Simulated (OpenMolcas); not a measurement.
# A workflow on CN (SMILES [C]#N), part 2 of 2

OpenMolcas 26.06. Earlier steps stand in the parts before.

### Step 5. A single-point energy at SC-NEVPT2(5,5)/STO-3G (run 4)

Input file step4.input:

```
&GATEWAY
 BASLIB
 $CurrDir
 COORD
 2
 angstrom
 C        1.486837      -0.481212       0.765619
 N       -0.495600       0.160400      -0.255200
 BASIS
 STO-3G
 GROUP
 NoSym

&SEWARD

&RASSCF
 FILEORB
 $CurrDir/step2.RasOrb
 SPIN
 2
 NACTEL
 5 0 0
 INACTIVE
 4
 RAS2
 5
 ORBLISTING
 Nothing

&CASPT2
 SC-NEVPT2
 FROZEN
 2
```

The basis set STO-3G is read from a file made from the Basis Set Exchange's data (not shown).

Command:

```
$ export MOLCAS_MEM=1860
$ pymolcas step4.input > step4.log
```

The log of the run (excerpt; [...] marks lines left out):

```text
--- Start Module: gateway ---
[...]
--- Stop Module: gateway /rc=_RC_ALL_IS_WELL_ ---
[...]
      Basis functions           10
[...]
--- Start Module: rasscf ---
[...]
      Number of active orbitals                  5
[...]
      Spin quantum number                      0.5
[...]
      Active orbitals                            5
[...]
      Number of CSFs                            75
[...]
      Number of root(s) required                 1
[...]
      Convergence after  4 iterations
[...]
      printout of CI-coefficients larger than  0.05 for root  1
      energy=     -90.924370
      conf/sym  11111     Coeff  Weight
             1  22u00   0.52700 0.27773
             6  2udu0  -0.33176 0.11007
             9  u2d0u   0.20554 0.04225
            16  2uud0  -0.19238 0.03701
            19  u2u0d   0.11994 0.01439
            30  20u20   0.43590 0.19001
[...]
      Natural orbitals and occupation numbers for root  1
      sym 1:   1.438614   1.111772   1.000000   0.888230   0.561384
      ************************************************************************************************************************
      *                                                    Final results                                                     *
[...]
::    RASSCF root number  1 Total energy:    -90.92437027
[...]
      Total electronic charge=   13.000000
      Total            charge=   -0.000000
[...]
      Dipole Moment (debye):
      Origin of the operator (angstrom)=    0.4193   -0.1357    0.2159
                   X=  1.6287E-01               Y= -5.2684E-02               Z=  8.3814E-02           Total=  1.9060E-01
      Quadrupole Moment (debye*angstrom):
[...]
--- Stop Module: rasscf /rc=_RC_ALL_IS_WELL_ ---
--- Start Module: caspt2 ---
[...]
 ###    WARNING: User changed nr of frozen orbitals.                         ###
 ###############################################################################
[...]
      E2 (Variational):          -0.0107561419
[...]
      E2 (Variational):          -0.0107454665
      Total energy:             -90.9351157388
[...]
      Reference weight:           0.99390
[...]
::    SC-NEVPT2 Root  1     Total energy:    -90.93511574
[...]
--- Stop Module: caspt2 /rc=_RC_ALL_IS_WELL_ ---
[...]
```

Wall time 2 s (1 thread of Intel Xeon Platinum 8375C at 2.90GHz (Ice Lake), shared host); peak memory 0.37 GiB.

### Step 6. The energy at MRCI(5,5)/STO-3G (run 5)

Input file step5.inp:

```
&gateway
  baslib
  $CurrDir
  coord
  2
  angstrom
  C        1.486837      -0.481212       0.765619
  N       -0.495600       0.160400      -0.255200
  basis
  STO-3G
  group
  NoSym

&seward

&rasscf
  fileorb
  $CurrDir/step2.RasOrb
  spin
  2
  nactel
  5 0 0
  inactive
  4
  ras2
  5
  orblisting
  Nothing

&motra
  lumorb
  frozen
  2

&guga
  electrons
  9
  spin
  2
  inactive
  2
  active
  5
  ciall
  1

&mrci
  sdci
```

The basis set STO-3G is read from a file made from the Basis Set Exchange's data (not shown).

Command:

```
$ export MOLCAS_MEM=1860
$ pymolcas step5.inp > step5.log
```

The log of the run (excerpt; [...] marks lines left out):

```text
--- Start Module: gateway ---
[...]
--- Stop Module: gateway /rc=_RC_ALL_IS_WELL_ ---
[...]
      Basis functions           10
[...]
      Number of active orbitals                  5
[...]
      Spin quantum number                      0.5
[...]
      Active orbitals                            5
[...]
      Number of CSFs                            75
[...]
      Number of root(s) required                 1
[...]
      Convergence after  4 iterations
[...]
      printout of CI-coefficients larger than  0.05 for root  1
      energy=     -90.924370
      conf/sym  11111     Coeff  Weight
             1  22u00   0.52700 0.27773
             6  2udu0  -0.33176 0.11007
             9  u2d0u   0.20554 0.04225
            16  2uud0  -0.19238 0.03701
            19  u2u0d   0.11994 0.01439
            30  20u20   0.43590 0.19001
[...]
      Natural orbitals and occupation numbers for root  1
      sym 1:   1.438614   1.111772   1.000000   0.888230   0.561384
      ************************************************************************************************************************
      *                                                    Final results                                                     *
[...]
::    RASSCF root number  1 Total energy:    -90.92437027
[...]
      Dipole Moment (debye):
      Origin of the operator (angstrom)=    0.4193   -0.1357    0.2159
                   X=  1.6287E-01               Y= -5.2684E-02               Z=  8.3814E-02           Total=  1.9060E-01
      Quadrupole Moment (debye*angstrom):
[...]
      *** WARNING: Default frozen orbitals is overwritten by user input.
      *** Default values:   2
[...]
--- Start Module: guga ---
[...]
--- Stop Module: guga /rc=_RC_ALL_IS_WELL_ ---
--- Start Module: mrci ---
[...]
       (But an ACPF correction will be computed)
       USE THE DEFAULT ACPF G-VALUE GFAC=  0.22222222222222221
[...]
                      CI ENERGY:   -90.94640640
[...]
                ACPF CORRECTION:    -0.00045567
[...]
      Total electronic charge=   13.000000
      Total            charge=   -0.000000
[...]
     ACPF CORRECTION:     -0.00045567
[...]
  CI State   1     Total energy:    -90.94640640     QDav:     -0.00058934     QACPF:     -0.00045567
[...]
--- Stop Module: mrci /rc=_RC_ALL_IS_WELL_ ---
[...]
```

Wall time 2.6 s (1 thread of Intel Xeon Platinum 8375C at 2.90GHz (Ice Lake), shared host); peak memory 0.37 GiB.

### Step 7. Summary of results

The summary covers parts 1 to 2.

| quantity | value |
| --- | --- |
| run 1, UHF/STO-3G: total energy | -90.91540 Eh |
| run 1, UHF/STO-3G: dipole moment | 0.15 D |
| run 1, UHF/STO-3G: HOMO energy (highest over α and β) | -8.73 eV |
| run 1, UHF/STO-3G: LUMO energy (lowest over α and β) | 6.16 eV |
| run 1, UHF/STO-3G: ⟨S²⟩ | 2.646 |
| run 2, CASSCF(5,5)/STO-3G: total energy | -90.92437 Eh |
| run 2, CASSCF(5,5)/STO-3G: dipole moment (CASSCF density) | 0.19 D |
| run 4, SC-NEVPT2(5,5)/STO-3G: total energy | -90.93512 Eh |
| run 4, SC-NEVPT2(5,5)/STO-3G: dipole moment (CASSCF density) | 0.19 D |
| run 5, MRCI(5,5)/STO-3G: total energy | -90.94641 Eh |
| run 5, MRCI(5,5)/STO-3G: dipole moment (CASSCF density) | 0.19 D |
| run 3, CASPT2(5,5)/STO-3G | no result (crashed) |

⟨S²⟩ (run 1, UHF/STO-3G) is 2.65 where a pure doublet has 0.75: the reference is spin-contaminated. 1 of the 5 runs did not end normally.
